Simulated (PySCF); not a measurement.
# [Si2PH6]− (SMILES [SiH3][P-][SiH3]), step by step

Wanted: a geometry optimisation (HF-D3(BJ)/def2-SVP), then the harmonic vibrations, then a single-point energy (NEVPT2(4,4)/pcSseg-1), then the vertical excitations (EOM-CCSD/ccECP-cc-pVDZ) of [Si2PH6]−. 

The results are computed with PySCF 2.14.0.

## 1. The system as given

[Si2PH6]− has 9 atoms, charge -1, and is taken as a singlet. As SMILES, `[SiH3][P-][SiH3]`. All atoms were displaced at random from a relaxed shape. The run starts from this shape.

Bond lengths: Si1–P2 2.161 Å, P2–Si3 2.144 Å, Si1–H4 1.416 Å, Si1–H5 1.485 Å, Si1–H6 1.545 Å, Si3–H7 1.479 Å, Si3–H8 1.495 Å, Si3–H9 1.573 Å. Some angles: Si1–P2–Si3 100.0°, P2–Si1–H4 115.5°, P2–Si1–H5 109.0°, P2–Si1–H6 111.3°, P2–Si3–H7 108.1°, P2–Si3–H8 115.7°, P2–Si3–H9 116.2°, H4–Si1–H5 106.1°, H4–Si1–H6 105.5°, H5–Si1–H6 109.1°.

## 2. A structure relaxation at HF-D3(BJ)/def2-SVP (run 1)

Input file job.py:

```python
from pyscf import gto
from pyscf.geomopt.geometric_solver import kernel as optimise

mol = gto.M(
    atom='''
Si  -0.742031   1.107194  -0.948220
P    1.266374   0.369935  -0.643935
Si   0.888455  -1.143296   0.827038
H   -1.686708   0.145105  -1.380078
H   -0.717526   2.160079  -1.995327
H   -1.325807   1.702311   0.353070
H    2.181660  -1.754892   1.200753
H   -0.176535  -2.132817   0.478753
H    0.182259  -0.665242   2.148412
''',
    spin=0,
    charge=-1,
    max_memory=1860,
    verbose=3,
    basis='def2-svp',
)

myscf = mol.RHF()
myscf.disp = 'd3bj'
converged, mol_eq = optimise(myscf, maxsteps=100)
print('converged:', converged)
print(mol_eq.tostring())

myscf.reset(mol_eq)
mol = mol_eq
myscf.kernel()
e_tot = myscf.e_tot
print(f'total energy: {e_tot:.8f} hartree')
```

Run with:

```sh
$ OMP_NUM_THREADS=1 python job.py
```

The log of the run:

```text
maxiter                   100
----------------------------------------------------------
Custom engine selected.
Bonds will be generated from interatomic distances less than 1.20 times sum of covalent radii
27 internal coordinates being used (instead of 27 Cartesians)
Internal coordinate system (atoms numbered from 1):
Distance 1-2
Distance 1-4
Distance 1-5
Distance 1-6
Distance 2-3
Distance 3-7
Distance 3-8
Distance 3-9
Angle 2-1-4
Angle 2-1-5
Angle 2-1-6
Angle 4-1-5
Angle 4-1-6
Angle 5-1-6
Angle 1-2-3
Angle 2-3-7
Angle 2-3-8
Angle 2-3-9
Angle 7-3-8
Angle 7-3-9
Angle 8-3-9
Dihedral 4-1-2-3
Dihedral 5-1-2-3
Dihedral 6-1-2-3
Dihedral 1-2-3-7
Dihedral 1-2-3-8
Dihedral 1-2-3-9
Translation-X 1-9
Translation-Y 1-9
Translation-Z 1-9
Rotation-A 1-9
Rotation-B 1-9
Rotation-C 1-9
> ===== Optimization Info: ====
> Job type: Energy minimization
> Maximum number of optimization cycles: 100
> Initial / maximum trust radius (Angstrom): 0.100 / 0.300
> Convergence Criteria:
> Will converge when all 5 criteria are reached:
>  |Delta-E| < 1.00e-06
>  RMS-Grad  < 3.00e-04
>  Max-Grad  < 4.50e-04
>  RMS-Disp  < 1.20e-03
>  Max-Disp  < 1.80e-03
> === End Optimization Info ===

Geometry optimization cycle 1
Cartesian coordinates (Angstrom)
 Atom        New coordinates             dX        dY        dZ
  Si  -0.742031   1.107194  -0.948220    0.000000  0.000000  0.000000
   P   1.266374   0.369935  -0.643935    0.000000  0.000000  0.000000
  Si   0.888455  -1.143296   0.827038    0.000000  0.000000 -0.000000
[... 5 lines of this table left out ...]
   H   0.182259  -0.665242   2.148412    0.000000  0.000000  0.000000

WARN: Mole.unit (angstrom) is changed to Bohr

converged SCF energy = -921.878697970165
--------------- RHF_Scanner gradients ---------------
         x                y                z
0 Si    -0.0228075248    -0.0162081748    -0.0304885831
1 P    -0.0175366046    -0.0058165832     0.0116318268
2 Si     0.0288949841    -0.0193823537    -0.0167611260
[... 5 lines of this table left out ...]
8 H    -0.0148449052     0.0049299149     0.0098839678
----------------------------------------------
cycle 1: E = -921.87869797  dE = -921.879  norm(grad) = 0.0761196
Step    0 : Gradient = 2.537e-02/4.138e-02 (rms/max) Energy = -921.8786979702
Hessian Eigenvalues: 2.30000e-02 2.30000e-02 5.00000e-02 ... 2.11787e-01 2.22222e-01 2.50000e-01

Geometry optimization cycle 2
Cartesian coordinates (Angstrom)
 Atom        New coordinates             dX        dY        dZ
  Si  -0.714659   1.111009  -0.922736    0.027372  0.003815  0.025484
   P   1.328443   0.394733  -0.648224    0.062069  0.024798 -0.004289
  Si   0.856792  -1.107534   0.843835   -0.031663  0.035762  0.016797
[... 5 lines of this table left out ...]
   H   0.268688  -0.663834   2.162567    0.086429  0.001408  0.014155
converged SCF energy = -921.88998615422
--------------- RHF_Scanner gradients ---------------
         x                y                z
0 Si    -0.0032906290     0.0012887665    -0.0012815899
1 P    -0.0008538295    -0.0024195238     0.0031730446
2 Si     0.0054005130    -0.0013160664    -0.0023556262
[... 5 lines of this table left out ...]
8 H    -0.0020697395    -0.0006286426     0.0010896577
----------------------------------------------
cycle 2: E = -921.889986154  dE = -0.0112882  norm(grad) = 0.0100031
Step    1 : Displace = 7.068e-02/9.943e-02 (rms/max) Trust = 1.000e-01 (=) Grad = 3.334e-03/6.037e-03 (rms/max) E (change) = -921.8899861542 (-1.129e-02) Quality = 1.101
Hessian Eigenvalues: 2.29971e-02 2.30029e-02 5.00000e-02 ... 2.16608e-01 2.24537e-01 2.46820e-01

Geometry optimization cycle 3
Cartesian coordinates (Angstrom)
 Atom        New coordinates             dX        dY        dZ
  Si  -0.701562   1.109116  -0.916079    0.013097 -0.001893  0.006657
   P   1.348586   0.404031  -0.662516    0.020143  0.009298 -0.014292
  Si   0.852425  -1.095799   0.838213   -0.004367  0.011736 -0.005622
[... 5 lines of this table left out ...]
   H   0.278778  -0.630864   2.146442    0.010090  0.032970 -0.016125
converged SCF energy = -921.890473261101
--------------- RHF_Scanner gradients ---------------
         x                y                z
0 Si    -0.0001345916     0.0007599307     0.0001909728
1 P     0.0001750657    -0.0008163550     0.0006757726
2 Si     0.0001015509     0.0009008354     0.0001932747
[... 5 lines of this table left out ...]
8 H     0.0001294602    -0.0007608760    -0.0003993710
----------------------------------------------
cycle 3: E = -921.890473261  dE = -0.000487107  norm(grad) = 0.00208116
Step    2 : Displace = 2.885e-02/5.315e-02 (rms/max) Trust = 1.414e-01 (+) Grad = 6.937e-04/1.074e-03 (rms/max) E (change) = -921.8904732611 (-4.871e-04) Quality = 1.166
Hessian Eigenvalues: 2.29487e-02 2.30036e-02 5.00000e-02 ... 2.16079e-01 2.21356e-01 2.42762e-01

Geometry optimization cycle 4
Cartesian coordinates (Angstrom)
 Atom        New coordinates             dX        dY        dZ
  Si  -0.694368   1.102491  -0.911032    0.007194 -0.006625  0.005046
   P   1.359518   0.407652  -0.672475    0.010932  0.003621 -0.009959
  Si   0.850616  -1.089260   0.830244   -0.001810  0.006539 -0.007969
[... 5 lines of this table left out ...]
   H   0.272006  -0.605999   2.131687   -0.006772  0.024864 -0.014755
converged SCF energy = -921.890524761809
--------------- RHF_Scanner gradients ---------------
         x                y                z
0 Si     0.0004727724     0.0001585335     0.0001349739
1 P    -0.0000490868    -0.0000858501     0.0000657260
2 Si    -0.0002826758     0.0003772121    -0.0001836620
[... 5 lines of this table left out ...]
8 H     0.0001035157    -0.0000841039     0.0001752100
----------------------------------------------
cycle 4: E = -921.890524762  dE = -5.15007e-05  norm(grad) = 0.000901114
Step    3 : Displace = 1.899e-02/2.964e-02 (rms/max) Trust = 2.000e-01 (+) Grad = 3.004e-04/5.166e-04 (rms/max) E (change) = -921.8905247618 (-5.150e-05) Quality = 1.226
Hessian Eigenvalues: 2.24246e-02 2.30026e-02 5.00000e-02 ... 2.13444e-01 2.17681e-01 2.30635e-01

Geometry optimization cycle 5
Cartesian coordinates (Angstrom)
 Atom        New coordinates             dX        dY        dZ
  Si  -0.691352   1.098767  -0.908924    0.003016 -0.003724  0.002109
   P   1.364490   0.407761  -0.678061    0.004972  0.000109 -0.005586
  Si   0.850173  -1.086367   0.826256   -0.000442  0.002892 -0.003988
[... 5 lines of this table left out ...]
   H   0.265659  -0.594963   2.121433   -0.006347  0.011036 -0.010254
converged SCF energy = -921.890532809522
--------------- RHF_Scanner gradients ---------------
         x                y                z
0 Si     0.0002455956    -0.0000641495     0.0000031952
1 P    -0.0001485065     0.0000973308     0.0000027328
2 Si    -0.0001235653     0.0000210196    -0.0000161354
[... 5 lines of this table left out ...]
8 H     0.0000945923     0.0000032155    -0.0000324795
----------------------------------------------
cycle 5: E = -921.89053281  dE = -8.04771e-06  norm(grad) = 0.000383686
Step    4 : Displace = 1.001e-02/1.634e-02 (rms/max) Trust = 2.828e-01 (+) Grad = 1.279e-04/2.539e-04 (rms/max) E (change) = -921.8905328095 (-8.048e-06) Quality = 1.155
Hessian Eigenvalues: 1.98892e-02 2.29977e-02 5.00000e-02 ... 2.13616e-01 2.19814e-01 2.27270e-01

Geometry optimization cycle 6
Cartesian coordinates (Angstrom)
 Atom        New coordinates             dX        dY        dZ
  Si  -0.690866   1.097893  -0.908717    0.000487 -0.000874  0.000206
   P   1.365387   0.406219  -0.680541    0.000897 -0.001541 -0.002480
  Si   0.849970  -1.085866   0.825397   -0.000204  0.000501 -0.000858
[... 5 lines of this table left out ...]
   H   0.262541  -0.592504   2.118831   -0.003118  0.002459 -0.002602
converged SCF energy = -921.89053386992
--------------- RHF_Scanner gradients ---------------
         x                y                z
0 Si     0.0000418897    -0.0000708024    -0.0000352962
1 P    -0.0000574940     0.0000685562     0.0000105440
2 Si     0.0000132745    -0.0000615919    -0.0000318401
[... 5 lines of this table left out ...]
8 H     0.0000113090     0.0000276968     0.0000288270
----------------------------------------------
cycle 6: E = -921.89053387  dE = -1.0604e-06  norm(grad) = 0.00016335
Step    5 : Displace = 2.833e-03/5.082e-03 (rms/max) Trust = 3.000e-01 (+) Grad = 5.445e-05/9.009e-05 (rms/max) E (change) = -921.8905338699 (-1.060e-06) Quality = 1.360
Hessian Eigenvalues: 1.05066e-02 2.30008e-02 5.00000e-02 ... 2.13103e-01 2.20694e-01 2.31564e-01

Geometry optimization cycle 7
Cartesian coordinates (Angstrom)
 Atom        New coordinates             dX        dY        dZ
  Si  -0.690727   1.097506  -0.908847    0.000139 -0.000387 -0.000130
   P   1.365443   0.403644  -0.683460    0.000056 -0.002576 -0.002920
  Si   0.849765  -1.085873   0.824877   -0.000205 -0.000007 -0.000520
[... 5 lines of this table left out ...]
   H   0.259726  -0.590672   2.116359   -0.002815  0.001833 -0.002472
converged SCF energy = -921.890534525317
--------------- RHF_Scanner gradients ---------------
         x                y                z
0 Si    -0.0000969189    -0.0000331019    -0.0000409408
1 P     0.0000402901     0.0000214446     0.0000212471
2 Si     0.0000479205    -0.0000621436    -0.0000026561
[... 5 lines of this table left out ...]
8 H    -0.0000110029     0.0000001566     0.0000153305
----------------------------------------------
cycle 7: E = -921.890534525  dE = -6.55397e-07  norm(grad) = 0.000168058
Step    6 : Displace = 2.932e-03/4.246e-03 (rms/max) Trust = 3.000e-01 (=) Grad = 5.602e-05/1.103e-04 (rms/max) E (change) = -921.8905345253 (-6.554e-07) Quality = 1.484
Hessian Eigenvalues: 4.25614e-03 2.30078e-02 5.00000e-02 ... 2.18296e-01 2.22682e-01 2.61496e-01

Geometry optimization cycle 8
Cartesian coordinates (Angstrom)
 Atom        New coordinates             dX        dY        dZ
  Si  -0.690742   1.097231  -0.909205   -0.000016 -0.000275 -0.000358
   P   1.364757   0.399250  -0.688049   -0.000686 -0.004394 -0.004589
  Si   0.849523  -1.086300   0.824294   -0.000241 -0.000427 -0.000583
[... 5 lines of this table left out ...]
   H   0.256028  -0.587965   2.112934   -0.003699  0.002706 -0.003426
converged SCF energy = -921.890535230548
--------------- RHF_Scanner gradients ---------------
         x                y                z
0 Si    -0.0001707204     0.0000146212    -0.0000288644
1 P     0.0001174366    -0.0000261931     0.0000244568
2 Si     0.0000464985    -0.0000336573     0.0000037598
[... 5 lines of this table left out ...]
8 H    -0.0000249919    -0.0000197714     0.0000172497
----------------------------------------------
cycle 8: E = -921.890535231  dE = -7.0523e-07  norm(grad) = 0.00024472
Step    7 : Displace = 4.665e-03/6.132e-03 (rms/max) Trust = 3.000e-01 (=) Grad = 8.157e-05/1.738e-04 (rms/max) E (change) = -921.8905352305 (-7.052e-07) Quality = 1.443
Hessian Eigenvalues: 2.45924e-03 2.30091e-02 5.00000e-02 ... 2.17552e-01 2.24279e-01 2.60692e-01

Geometry optimization cycle 9
Cartesian coordinates (Angstrom)
 Atom        New coordinates             dX        dY        dZ
  Si  -0.690928   1.097125  -0.909629   -0.000185 -0.000105 -0.000424
   P   1.363448   0.394628  -0.692681   -0.001309 -0.004622 -0.004632
  Si   0.849393  -1.087039   0.823836   -0.000130 -0.000740 -0.000458
[... 5 lines of this table left out ...]
   H   0.252855  -0.585208   2.109594   -0.003173  0.002757 -0.003340
converged SCF energy = -921.890535746165
--------------- RHF_Scanner gradients ---------------
         x                y                z
0 Si    -0.0001293112     0.0000356017    -0.0000091172
1 P     0.0001075561    -0.0000410507     0.0000178286
2 Si     0.0000163223     0.0000012667     0.0000042434
[... 5 lines of this table left out ...]
8 H    -0.0000162068    -0.0000245297     0.0000071445
----------------------------------------------
cycle 9: E = -921.890535746  dE = -5.15617e-07  norm(grad) = 0.000193622
Step    8 : Displace = 4.888e-03/6.691e-03 (rms/max) Trust = 3.000e-01 (=) Grad = 6.454e-05/1.344e-04 (rms/max) E (change) = -921.8905357462 (-5.156e-07) Quality = 1.335
Hessian Eigenvalues: 2.22176e-03 2.29998e-02 5.00000e-02 ... 2.14555e-01 2.21973e-01 2.28429e-01

Geometry optimization cycle 10
Cartesian coordinates (Angstrom)
 Atom        New coordinates             dX        dY        dZ
  Si  -0.691118   1.097166  -0.909827   -0.000190  0.000040 -0.000198
   P   1.362527   0.392690  -0.694534   -0.000921 -0.001938 -0.001853
  Si   0.849440  -1.087533   0.823733    0.000046 -0.000494 -0.000103
[... 5 lines of this table left out ...]
   H   0.251931  -0.584032   2.108333   -0.000924  0.001176 -0.001260
converged SCF energy = -921.89053590945
--------------- RHF_Scanner gradients ---------------
         x                y                z
0 Si    -0.0000402500     0.0000193466     0.0000009268
1 P     0.0000403393    -0.0000202833     0.0000068602
2 Si    -0.0000018305     0.0000095081    -0.0000009295
[... 5 lines of this table left out ...]
8 H    -0.0000040528    -0.0000103920     0.0000020504
----------------------------------------------
cycle 10: E = -921.890535909  dE = -1.63285e-07  norm(grad) = 6.90283e-05
Step    9 : Displace = 2.136e-03/3.386e-03 (rms/max) Trust = 3.000e-01 (=) Grad = 2.301e-05/4.567e-05 (rms/max) E (change) = -921.8905359095 (-1.633e-07) Quality = 1.214
Hessian Eigenvalues: 2.47238e-03 2.29716e-02 4.99998e-02 ... 2.11273e-01 2.18620e-01 2.26359e-01

Geometry optimization cycle 11
Cartesian coordinates (Angstrom)
 Atom        New coordinates             dX        dY        dZ
  Si  -0.691179   1.097198  -0.909832   -0.000060  0.000032 -0.000005
   P   1.362336   0.392701  -0.694492   -0.000191  0.000011  0.000042
  Si   0.849499  -1.087626   0.823775    0.000060 -0.000093  0.000043
[... 5 lines of this table left out ...]
   H   0.252143  -0.583999   2.108392    0.000212  0.000033  0.000058
converged SCF energy = -921.890535926237
--------------- RHF_Scanner gradients ---------------
         x                y                z
0 Si    -0.0000028896     0.0000037347     0.0000011483
1 P     0.0000044710    -0.0000040368     0.0000016372
2 Si    -0.0000021420     0.0000036000    -0.0000014418
[... 5 lines of this table left out ...]
8 H     0.0000002638    -0.0000017496     0.0000000288
----------------------------------------------
cycle 11: E = -921.890535926  dE = -1.67868e-08  norm(grad) = 9.77129e-06
Step   10 : Displace = 2.296e-04/3.929e-04 (rms/max) Trust = 3.000e-01 (=) Grad = 3.257e-06/6.242e-06 (rms/max) E (change) = -921.8905359262 (-1.679e-08) Quality = 1.122
Hessian Eigenvalues: 2.47238e-03 2.29716e-02 4.99998e-02 ... 2.11273e-01 2.18620e-01 2.26359e-01
Converged! =D

converged: True
Si         -0.69117856        1.09719768       -0.90983222
P           1.36233626        0.39270097       -0.69449248
Si          0.84949920       -1.08762602        0.82377549
[... 5 lines of this table left out ...]
H           0.25214295       -0.58399931        2.10839155
converged SCF energy = -921.890535926252
total energy: -921.89053593 hartree
```

Run time: 2.3 min. Hardware: 1 thread of Intel Xeon at 2.50GHz (Skylake/Cascade Lake), shared host; peak memory 0.19 GiB.

Steps, from the record of the run:

```
step  energy from the first frame kept (eV)  largest force (eV/Å)
   0                                 0.0000                2.1279
   1                                -0.3072                0.3104
   2                                -0.3204                0.0552
   3                                -0.3218                0.0266
   4                                -0.3220                0.0131
   5                                -0.3221                0.0046
   6                                -0.3221                0.0057
   7                                -0.3221                0.0089
   8                                -0.3221                0.0069
   9                                -0.3221                0.0023
  10                                -0.3221                0.0003
```

After the run. Bond lengths: Si1–P2 2.182 Å, P2–Si3 2.182 Å, Si1–H4 1.504 Å, Si1–H5 1.500 Å, Si1–H6 1.504 Å, Si3–H7 1.500 Å, Si3–H8 1.504 Å, Si3–H9 1.504 Å. Some angles: Si1–P2–Si3 93.8°, P2–Si1–H4 117.4°, P2–Si1–H5 111.0°, P2–Si1–H6 117.4°, P2–Si3–H7 111.0°, P2–Si3–H8 117.4°, P2–Si3–H9 117.4°, H4–Si1–H5 103.6°, H4–Si1–H6 102.0°, H5–Si1–H6 103.6°.

(Continued in part 2 of 4.)
